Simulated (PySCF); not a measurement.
One molecule, one basis, several functionals.

Compound: C3H3N.
Atom-mapped SMILES: `[C-:1]#[N+:2][CH:3]=[CH2:4]` (hydrogens: H5 on C3; H6, H7 on C4)

PySCF, pcSseg-2 basis, density fitting, gas phase, PBE0-D3(BJ)/def2-SVP geometry. One functional is left out:

| functional | exact exchange (%) | HOMO energy (eV) | LUMO energy (eV) | dipole moment (D) |
| --- | --- | --- | --- | --- |
| B97-D | 0 | -7.04 | -2.37 | 3.518 |
| BLYP | 0 | -6.96 | -2.35 | 3.556 |
| BP86 | 0 | -7.22 | -2.57 | 3.581 |
| LDA | 0 | -7.36 | -2.73 | 3.683 |
| OPBE | 0 | -7.12 | -2.39 | 3.542 |
| PBE | 0 | -7.14 | -2.49 | 3.585 |
| B3LYP | 20 | -7.96 | -1.70 | 3.486 |
| PBE0 | 25 | -8.19 | -1.47 | 3.491 |
| mPW1PW91 | 25 | -8.20 | -1.48 | 3.483 |
| BHandHLYP | 50 | -9.06 | -0.35 | 3.362 |

Problem. Predict the row of B97-2 (21 % exact exchange) by straight lines through the other rows, and check it.

Solution. 
| property | line | computed | computed − line | B3LYP (20 %), for comparison |
| --- | --- | --- | --- | --- |
| HOMO energy (eV) | -7.98 | -7.92 | +0.06 | -7.96 |
| LUMO energy (eV) | -1.61 | -1.51 | +0.10 | -1.70 |
| dipole moment (D) | 3.491 | 3.461 | -0.030 | 3.486 |

Run times: 11 timed runs behind this (inputs of 7 atoms) took 8.1 to 18 s of wall time each (median 11 s), on one thread of Arm Neoverse V1 or Intel Xeon Platinum 8488C. Of these: B97-2/pcSseg-2 NMR shielding, 8.1 s; B97-D/pcSseg-2 NMR shielding, 18 s. This isn't a like-for-like benchmark. The hosts were shared, so the times are rough.
